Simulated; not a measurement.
Rock-salt YN

Level of theory: r²SCAN (plane waves, PAW).

Settings: plane-wave cutoff 500 eV, 10×14×1 k mesh (along the axes of the cell as run), Fermi–Dirac smearing 0.05 eV, scalar-relativistic PAW data made under PBE.

Cell: relaxed at this level.

- surface energy of the (110) face = 2.37 J/m²
- work function of the (110) face = 2.52 eV

The slab of 16 atoms is relaxed and unreconstructed.

Static lattice: no zero-point or thermal effects.

The program is a code for electronic structure.
